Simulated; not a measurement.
Input (CAM-B3LYP/def2-TZVPD):

Input:
```yaml
crystal:
  periodic: [false, false, false]
  atoms:
    - {symbol: N, position_ang: [-0.00019178, 0.02806202, -0.31964963]}
    - {symbol: O, position_ang: [1.09765687, -0.02347822, 0.13820486]}
    - {symbol: O, position_ang: [-1.09748907, -0.00107604, 0.14148857]}
basis:
  gaussian:
    orbitals: def2-TZVPD
hamiltonian:
  xc: {name: CAM-B3LYP}
total_charge: 1
```

Output:

```
Functional definition: CAM-B3LYP
integrals: 0.03 GiB planned
547 factors; their error is unknown
integrals: 0.06 GiB planned
151 factors; integrals over basis functions are off by at most 2.9e-5 eV
mean field: 0.33 GiB planned
mean field evaluation 1: about -5564.1779 eV, gradient 5.9e1 eV
mean field evaluation 2: about -5555.2709 eV, gradient 9.7e1 eV
mean field evaluation 4: about -5569.1531 eV, gradient 1.7e0 eV
mean field evaluation 8: about -5569.1588 eV, gradient 4.8e-2 eV
mean field evaluation 16: about -5569.1792 eV, gradient 2.8e-5 eV
mean field -5569.17924074 eV, -204.6635621719 hartree, gradient 2.8e-5 eV, S^2 0.000000; 0 other end points of the search recorded, 0 dependent functions left out
reference -5569.17931421 eV, -204.6635648719 hartree; 11, 11 occupied and 106, 106 virtual orbitals, 547 factors
Total energy: -5569.17931421 eV, -204.6635648719 hartree
```

This state (charge 1, singlet) is run at the relaxed geometry of the species with charge 0 and multiplicity 2.
